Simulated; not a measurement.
Nudged elastic band run: CH₉PSi

The input (input.yaml):

```yaml
crystal:
  periodic: [false, false, false]
  atoms:
    - { symbol: Si, position_ang: [0.426934, -0.078558, 0.105339] }
    - { symbol: C, position_ang: [0.581258, -0.181602, 1.982597] }
    - { symbol: H, position_ang: [-0.399971, -0.366285, 2.447617] }
    - { symbol: H, position_ang: [1.257959, -1.00035, 2.275726] }
    - { symbol: H, position_ang: [0.983655, 0.75737, 2.394905] }
    - { symbol: H, position_ang: [1.763792, 0.148443, -0.520405] }
    - { symbol: H, position_ang: [-0.472892, 1.046075, -0.289502] }
    - { symbol: H, position_ang: [-0.141547, -1.345136, -0.445352] }
    - { symbol: P, position_ang: [-3.470809, 0.686012, 0.927874] }
    - { symbol: H, position_ang: [-2.801115, -0.565015, 0.757516] }
    - { symbol: H, position_ang: [-4.386851, 0.151718, 1.888615] }
    - { symbol: H, position_ang: [-2.556514, 1.130327, 1.93247] }
basis:
  gaussian: { orbitals: def2-SVP }
hamiltonian:
  xc: b3lyp
  dispersion: d4
neb:
  order_check: false
  images: 9
  f_tol: 0.05
  max_iterations: 60
  initial_path: linear
  final_atoms:
    - { symbol: Si, position_ang: [-0.60947283, 0.06898248, -0.70939217] }
    - { symbol: C, position_ang: [0.04002591, -0.0796524, 3.15658382] }
    - { symbol: H, position_ang: [0.86096283, -0.16763004, 3.88310179] }
    - { symbol: H, position_ang: [0.13371899, -0.87511781, 2.40326903] }
    - { symbol: H, position_ang: [0.09240258, 0.90185317, 2.66422347] }
    - { symbol: H, position_ang: [0.51443246, 0.89862991, -0.18938039] }
    - { symbol: H, position_ang: [-0.66034287, 0.20648915, -2.19431487] }
    - { symbol: H, position_ang: [-0.35258035, -1.36093044, -0.36612814] }
    - { symbol: P, position_ang: [-2.56469778, 0.88907726, 0.12908448] }
    - { symbol: H, position_ang: [-3.34456495, -0.18619414, -0.40081424] }
    - { symbol: H, position_ang: [-2.40270761, 0.26496961, 1.40384661] }
    - { symbol: H, position_ang: [-0.92327738, -0.17747775, 3.67732062] }
```

Launched with:

```bash
$ dft run input.yaml --threads 2 --pin off --max-ram 3072MiB --backend cpu --events-out ev --progress --plain --runs-dir out
```

Output, in part (warnings, iteration lines, the closing report on the highest movable image, with atoms numbered from 0):

```
NEB end point (image 0): max|allowed force component| = 8.861e-3 eV/Å (the criterion of neb.relax_end_points is 1.000e-2)
NEB end point (image 10): max|allowed force component| = 2.977e-2 eV/Å (the criterion of neb.relax_end_points is 1.000e-2)
NEB iter   1: max|band force component| = 7.742e1 eV/Å  barrier→ = 22.6861 eV  barrier← = 22.9394 eV  Δτ_max = 0.2000 Å  (273 SCF iters)
NEB iter   2: max|band force component| = 1.289e1 eV/Å  barrier→ = 9.0227 eV  barrier← = 9.2760 eV  Δτ_max = 0.2000 Å  (258 SCF iters)
NEB iter   3: max|band force component| = 7.656e0 eV/Å  barrier→ = 6.7640 eV  barrier← = 7.0174 eV  Δτ_max = 0.2000 Å  (232 SCF iters)
NEB iter   4: max|band force component| = 4.810e0 eV/Å  barrier→ = 5.2092 eV  barrier← = 5.4625 eV  Δτ_max = 0.2000 Å  (223 SCF iters)
NEB iter   5: max|band force component| = 5.266e0 eV/Å  barrier→ = 3.7989 eV  barrier← = 4.0522 eV  Δτ_max = 0.1018 Å  (223 SCF iters)
NEB iter   6: max|band force component| = 1.473e0 eV/Å  barrier→ = 3.2510 eV  barrier← = 3.5043 eV  Δτ_max = 0.2000 Å  (205 SCF iters)
NEB iter   7: max|band force component| = 1.373e0 eV/Å  barrier→ = 3.1497 eV  barrier← = 3.4031 eV  Δτ_max = 0.1996 Å  (218 SCF iters)
NEB iter   8: max|band force component| = 1.033e0 eV/Å  barrier→ = 2.9391 eV  barrier← = 3.1924 eV  Δτ_max = 0.2000 Å  (213 SCF iters)
NEB iter   9: max|band force component| = 7.422e-1 eV/Å  barrier→ = 2.7032 eV  barrier← = 2.9565 eV  Δτ_max = 0.1483 Å  (212 SCF iters)
NEB iter  10: max|band force component| = 1.444e0 eV/Å  barrier→ = 2.6706 eV  barrier← = 2.9239 eV  CI = image 4  Δτ_max = 0.2000 Å  (202 SCF iters)
NEB iter  11: max|band force component| = 1.554e0 eV/Å  barrier→ = 3.3098 eV  barrier← = 3.5632 eV  CI = image 4  Δτ_max = 0.1000 Å  (213 SCF iters)
NEB iter  12: max|band force component| = 1.184e0 eV/Å  barrier→ = 3.3762 eV  barrier← = 3.6295 eV  CI = image 4  Δτ_max = 0.0996 Å  (202 SCF iters)
NEB iter  13: max|band force component| = 3.112e-1 eV/Å  barrier→ = 3.3443 eV  barrier← = 3.5976 eV  CI = image 4  Δτ_max = 0.0856 Å  (199 SCF iters)
NEB iter  14: max|band force component| = 2.252e-1 eV/Å  barrier→ = 3.3235 eV  barrier← = 3.5768 eV  CI = image 4  Δτ_max = 0.0744 Å  (198 SCF iters)
NEB iter  15: max|band force component| = 1.330e-1 eV/Å  barrier→ = 3.3119 eV  barrier← = 3.5652 eV  CI = image 4  Δτ_max = 0.0449 Å  (197 SCF iters)
NEB iter  16: max|band force component| = 1.266e-1 eV/Å  barrier→ = 3.3112 eV  barrier← = 3.5645 eV  CI = image 4  Δτ_max = 0.1058 Å  (201 SCF iters)
NEB iter  17: max|band force component| = 1.152e-1 eV/Å  barrier→ = 3.3091 eV  barrier← = 3.5624 eV  CI = image 4  Δτ_max = 0.0528 Å  (199 SCF iters)
NEB iter  18: max|band force component| = 6.303e-2 eV/Å  barrier→ = 3.3082 eV  barrier← = 3.5615 eV  CI = image 4  Δτ_max = 0.0529 Å  (198 SCF iters)
NEB iter  19: max|band force component| = 7.642e-2 eV/Å  barrier→ = 3.3070 eV  barrier← = 3.5603 eV  CI = image 4  Δτ_max = 0.0265 Å  (197 SCF iters)
NEB iter  20: max|band force component| = 5.533e-2 eV/Å  barrier→ = 3.3060 eV  barrier← = 3.5594 eV  CI = image 4  Δτ_max = 0.0265 Å  (197 SCF iters)
NEB iter  21: max|band force component| = 4.049e-2 eV/Å  barrier→ = 3.3051 eV  barrier← = 3.5585 eV  CI = image 4  Δτ_max = 0.0264 Å  (199 SCF iters)
NEB iter  22: max|band force component| = 7.128e-2 eV/Å  barrier→ = 3.3040 eV  barrier← = 3.5573 eV  CI = image 4  Δτ_max = 0.0265 Å  (23 SCF iters)
NEB iter  23: max|band force component| = 7.679e-2 eV/Å  barrier→ = 3.3027 eV  barrier← = 3.5560 eV  CI = image 4  Δτ_max = 0.0265 Å  (201 SCF iters)
NEB iter  24: max|band force component| = 8.087e-2 eV/Å  barrier→ = 3.3013 eV  barrier← = 3.5547 eV  CI = image 4  Δτ_max = 0.0265 Å  (194 SCF iters)
NEB iter  25: max|band force component| = 8.167e-2 eV/Å  barrier→ = 3.2999 eV  barrier← = 3.5532 eV  CI = image 4  Δτ_max = 0.0265 Å  (200 SCF iters)
NEB iter  26: max|band force component| = 8.479e-2 eV/Å  barrier→ = 3.2983 eV  barrier← = 3.5517 eV  CI = image 4  Δτ_max = 0.0529 Å  (196 SCF iters)
NEB iter  27: max|band force component| = 9.205e-2 eV/Å  barrier→ = 3.2950 eV  barrier← = 3.5483 eV  CI = image 4  Δτ_max = 0.0953 Å  (197 SCF iters)
NEB iter  28: max|band force component| = 7.939e-2 eV/Å  barrier→ = 3.2902 eV  barrier← = 3.5435 eV  CI = image 4  Δτ_max = 0.0745 Å  (200 SCF iters)
NEB iter  29: max|band force component| = 1.027e-1 eV/Å  barrier→ = 3.2852 eV  barrier← = 3.5385 eV  CI = image 4  Δτ_max = 0.0374 Å  (200 SCF iters)
NEB iter  30: max|band force component| = 1.062e-1 eV/Å  barrier→ = 3.2819 eV  barrier← = 3.5353 eV  CI = image 4  Δτ_max = 0.0186 Å  (200 SCF iters)
NEB iter  31: max|band force component| = 9.400e-2 eV/Å  barrier→ = 3.2803 eV  barrier← = 3.5337 eV  CI = image 4  Δτ_max = 0.0187 Å  (199 SCF iters)
NEB iter  32: max|band force component| = 7.597e-2 eV/Å  barrier→ = 3.2788 eV  barrier← = 3.5321 eV  CI = image 4  Δτ_max = 0.0186 Å  (195 SCF iters)
NEB iter  33: max|band force component| = 7.734e-2 eV/Å  barrier→ = 3.2772 eV  barrier← = 3.5305 eV  CI = image 4  Δτ_max = 0.0373 Å  (200 SCF iters)
NEB iter  34: max|band force component| = 7.927e-2 eV/Å  barrier→ = 3.2740 eV  barrier← = 3.5273 eV  CI = image 4  Δτ_max = 0.0746 Å  (199 SCF iters)
NEB iter  35: max|band force component| = 1.238e-1 eV/Å  barrier→ = 3.2674 eV  barrier← = 3.5208 eV  CI = image 4  Δτ_max = 0.0373 Å  (200 SCF iters)
NEB iter  36: max|band force component| = 1.398e-1 eV/Å  barrier→ = 3.2641 eV  barrier← = 3.5175 eV  CI = image 4  Δτ_max = 0.0187 Å  (200 SCF iters)
NEB iter  37: max|band force component| = 1.235e-1 eV/Å  barrier→ = 3.2625 eV  barrier← = 3.5158 eV  CI = image 4  Δτ_max = 0.0187 Å  (197 SCF iters)
NEB iter  38: max|band force component| = 8.855e-2 eV/Å  barrier→ = 3.2609 eV  barrier← = 3.5142 eV  CI = image 4  Δτ_max = 0.0187 Å  (197 SCF iters)
NEB iter  39: max|band force component| = 8.568e-2 eV/Å  barrier→ = 3.2592 eV  barrier← = 3.5126 eV  CI = image 4  Δτ_max = 0.0187 Å  (199 SCF iters)
NEB iter  40: max|band force component| = 8.591e-2 eV/Å  barrier→ = 3.2576 eV  barrier← = 3.5110 eV  CI = image 4  Δτ_max = 0.0373 Å  (193 SCF iters)
NEB iter  41: max|band force component| = 8.637e-2 eV/Å  barrier→ = 3.2544 eV  barrier← = 3.5078 eV  CI = image 4  Δτ_max = 0.0373 Å  (198 SCF iters)
NEB iter  42: max|band force component| = 9.070e-2 eV/Å  barrier→ = 3.2512 eV  barrier← = 3.5046 eV  CI = image 4  Δτ_max = 0.0186 Å  (200 SCF iters)
NEB iter  43: max|band force component| = 9.635e-2 eV/Å  barrier→ = 3.2497 eV  barrier← = 3.5030 eV  CI = image 4  Δτ_max = 0.0093 Å  (197 SCF iters)
NEB iter  44: max|band force component| = 8.653e-2 eV/Å  barrier→ = 3.2489 eV  barrier← = 3.5022 eV  CI = image 4  Δτ_max = 0.0093 Å  (181 SCF iters)
NEB iter  45: max|band force component| = 8.632e-2 eV/Å  barrier→ = 3.2481 eV  barrier← = 3.5014 eV  CI = image 4  Δτ_max = 0.0187 Å  (181 SCF iters)
NEB iter  46: max|band force component| = 8.570e-2 eV/Å  barrier→ = 3.2465 eV  barrier← = 3.4999 eV  CI = image 4  Δτ_max = 0.0373 Å  (199 SCF iters)
NEB iter  47: max|band force component| = 8.431e-2 eV/Å  barrier→ = 3.2435 eV  barrier← = 3.4968 eV  CI = image 4  Δτ_max = 0.0373 Å  (200 SCF iters)
NEB iter  48: max|band force component| = 8.259e-2 eV/Å  barrier→ = 3.2405 eV  barrier← = 3.4938 eV  CI = image 4  Δτ_max = 0.0373 Å  (202 SCF iters)
NEB iter  49: max|band force component| = 8.039e-2 eV/Å  barrier→ = 3.2375 eV  barrier← = 3.4909 eV  CI = image 4  Δτ_max = 0.0373 Å  (201 SCF iters)
NEB iter  50: max|band force component| = 7.804e-2 eV/Å  barrier→ = 3.2347 eV  barrier← = 3.4880 eV  CI = image 4  Δτ_max = 0.0747 Å  (200 SCF iters)
NEB iter  51: max|band force component| = 7.159e-2 eV/Å  barrier→ = 3.2293 eV  barrier← = 3.4827 eV  CI = image 4  Δτ_max = 0.0746 Å  (199 SCF iters)
NEB iter  52: max|band force component| = 1.023e-1 eV/Å  barrier→ = 3.2248 eV  barrier← = 3.4782 eV  CI = image 4  Δτ_max = 0.0373 Å  (204 SCF iters)
NEB iter  53: max|band force component| = 9.854e-2 eV/Å  barrier→ = 3.2223 eV  barrier← = 3.4757 eV  CI = image 4  Δτ_max = 0.0374 Å  (204 SCF iters)
NEB iter  54: max|band force component| = 7.722e-2 eV/Å  barrier→ = 3.2202 eV  barrier← = 3.4736 eV  CI = image 4  Δτ_max = 0.0374 Å  (203 SCF iters)
NEB iter  55: max|band force component| = 5.000e-2 eV/Å  barrier→ = 3.2183 eV  barrier← = 3.4716 eV  CI = image 4  Δτ_max = 0.0374 Å  (203 SCF iters)
NEB iter  56: max|band force component| = 4.096e-2 eV/Å  barrier→ = 3.2165 eV  barrier← = 3.4699 eV  CI = image 4  Δτ_max = 0.0000 Å  (420 SCF iters)
Total energy: -18341.97468589 eV, -674.0551370694 hartree
Atom 0 at    -0.288246    -0.052420     0.160757 Å, force     0.001421    -0.000574    -0.021193 eV/Å
Atom 1 at     0.176670     0.213994     2.314917 Å, force    -0.023658     0.032915    -0.035676 eV/Å
Atom 2 at    -0.459378     0.361380     3.205378 Å, force     0.003641     0.005537     0.004790 eV/Å
Atom 3 at     0.694459    -0.751253     2.397290 Å, force    -0.005958    -0.000549     0.003798 eV/Å
Atom 4 at     0.881314     1.050843     2.222560 Å, force     0.003575    -0.002571     0.002483 eV/Å
Atom 5 at     1.215375    -0.166500     0.053188 Å, force     0.005138    -0.008452    -0.000549 eV/Å
Atom 6 at    -0.598998     1.123943    -0.694617 Å, force     0.004338    -0.003252     0.016450 eV/Å
Atom 7 at    -0.778559    -1.405999    -0.193452 Å, force    -0.000239    -0.007732    -0.010773 eV/Å
Atom 8 at    -2.874266     0.450559     1.102844 Å, force    -0.004504    -0.020218     0.007781 eV/Å
Atom 9 at    -3.113742     0.152415    -0.273751 Å, force     0.002551     0.010130     0.001526 eV/Å
Atom 10 at    -3.091257    -0.906380     1.514234 Å, force    -0.001069     0.008273    -0.010743 eV/Å
Atom 11 at    -0.979473     0.312417     1.648052 Å, force     0.014762    -0.013508     0.042106 eV/Å
Dipole moment:     0.567410    -0.141898     0.151548 e Å
```

The forces met the threshold. The band force fell under the threshold earlier too, but the program's further tests of the path sent the band on. Beside the main top the profile has a ripple of under 15 meV (maxima at images 4, 8), which may be a very shallow well or noise. A structure lower than the first end lies on the path between it and the top, so the climb from that side starts below the end, which may itself be a saddle point or a shallow side well. Neighbouring images differ by up to 3.0 eV, so the band resolves the path poorly. The order of the stationary point at the top wasn't checked. The orbitals stay closed-shell, which can raise the energy where a bond breaks towards radicals; this wasn't checked here.

Final band (atoms are numbered from 1 in the order of the input):

| image | path coordinate (Å) | energy (kJ/mol) | Si1–C2 (Å) | P9–H12 (Å) | Si1–P9 (Å) |
| --- | --- | --- | --- | --- | --- |
| 0 | 0.00 | 0.0 | 1.89 | 1.43 | 4.06 |
| 1 | 1.40 | -0.7 | 1.89 | 1.43 | 4.26 |
| 2 | 2.81 | -0.5 | 1.89 | 1.43 | 4.21 |
| 3 | 4.21 | 24.0 | 1.90 | 1.43 | 3.57 |
| 4 | 5.61 | 310.3 | 2.22 | 1.98 | 2.80 |
| 5 | 6.74 | 95.5 | 2.88 | 2.22 | 2.38 |
| 6 | 7.86 | -8.8 | 3.51 | 2.47 | 2.29 |
| 7 | 8.99 | -24.2 | 4.03 | 2.95 | 2.28 |
| 8 | 10.11 | -23.4 | 4.01 | 3.34 | 2.28 |
| 9 | 11.24 | -23.8 | 3.90 | 3.66 | 2.28 |
| 10 | 12.36 | -24.4 | 3.92 | 4.05 | 2.28 |

Run time: 12 min on 2 threads of Arm Neoverse V2, with other jobs on the host, peak memory 0.19 GiB.
